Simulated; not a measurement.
Results of r²SCAN (plane waves, PAW) for ZnGa2Te4 (I-4, No. 82; cell taken from a computed entry).

Settings: plane-wave cutoff 560 eV, 8×8×8 k mesh, Fermi–Dirac smearing 0.01 eV, scalar-relativistic PAW data made under PBE.

Cell (relaxed with PBEsol):

Space group I-4 (No. 82); a = b = 5.9279 Å, c = 11.7834 Å, α = β = γ = 90.00°

```csv
atom,site,symmetry,x,y,z
Zn,2a,-4..,0.0000,0.0000,0.0000
Ga,2b,-4..,0.0000,0.0000,0.5000
Ga,2d,-4..,0.5000,0.0000,0.2500
Te,8g,1,0.2292,0.2695,0.3652
```
(The calculation used a cell of 7 atoms; values per cell refer to that cell.)

Q: Estimate the band gap and smallest direct gap on the k points sampled that the calculation returns.

A: 
band gap: 1.27 eV
smallest direct gap on the k points sampled: 1.59 eV

Note: cell and atoms aren't relaxed at this level (largest force component 0.13 eV/Å, pressure 1.1 GPa); this cell isn't known to be the ambient phase, and symmetry holds it in the calculation.

Spin–orbit coupling is not included; with these elements it can move the gap by several tenths of an eV or more.

Static lattice: no zero-point or thermal effects.

It cost very roughly 8 core-minutes of CPU time.
